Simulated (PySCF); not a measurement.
Species: N-methylpyrrole, C5H7N.
Geometry (PBE0-D3(BJ)/def2-TZVP, Å), atoms numbered from 1 in this order:
```xyz
13
C5H7N angstrom
C      1.860   -0.020    0.100
N      0.422   -0.001    0.063
C     -0.382   -1.103    0.091
C     -1.683   -0.689   -0.050
C     -1.662    0.720   -0.174
C     -0.349    1.112   -0.103
H      2.227    0.964    0.389
H      2.284   -0.280   -0.874
H      2.206   -0.745    0.839
H      0.038   -2.089    0.213
H     -2.551   -1.329   -0.054
H     -2.512    1.375   -0.290
H      0.101    2.091   -0.154
```

Computed with PySCF at wB97X-D/pcSseg-2, non-relativistic, on one gas-phase PBE0-D3(BJ)/def2-TZVP geometry that isn't relaxed in the solvent. The solvent is an IEF-PCM continuum (van der Waals radii × 1.2). Only the electrostatic response of the medium enters.

Gas phase at wB97X-D/pcSseg-2: HOMO -7.85 eV, LUMO 2.26 eV, dipole 2.22 D.

Problem. What does the continuum do to the energy, the frontier levels and the dipole at wB97X-D/pcSseg-2 in chloroform?

Solution. 
| solvent | ε | E(solvent) − E(gas) (kJ/mol) | polarisation term (kJ/mol) | distortion of the solute (kJ/mol) | HOMO (eV) | LUMO (eV) | dipole (D) |
| --- | --- | --- | --- | --- | --- | --- | --- |
| chloroform | 4.711 | -13.48 | -15.11 | 1.63 | -7.96 | 2.50 | 2.79 |

The first energy column is the sum of the next two and covers electrostatics alone.

Problem. Which radius a makes the point-dipole formula ΔE = −[(ε − 1)/(2ε + 1)]·μ²/a³ give the value in chloroform, with the gas-phase dipole?

Solution. μ = 0.875 au and |ΔE| = 0.00514 Eh give a = 1.99 Å; the farthest nucleus lies 2.88 Å from the centroid of the nuclei, so such a sphere wouldn't even hold the nuclei. The formula assumes a rigid point dipole at the centre of a sphere.

Problem. Give the dipole vector in the frame of the coordinates (D, pointing from negative to positive charge), gas and chloroform.

Solution. Gas (2.22, -0.01, 0.14), solvent (2.78, -0.01, 0.17). Its length changes by +25 % and its direction by less than 1°.

The pairwise dispersion term of wB97X-D wasn't added to the energies; at a given geometry it leaves orbitals and properties as they are.

Cost: of two timed runs behind this (wB97X-D/pcSseg-2 NMR shielding; inputs of 13 atoms), the shorter took 40 s of wall time and the longer 41 s, on one thread of Arm Neoverse V2. The hosts were shared, so the times are rough.
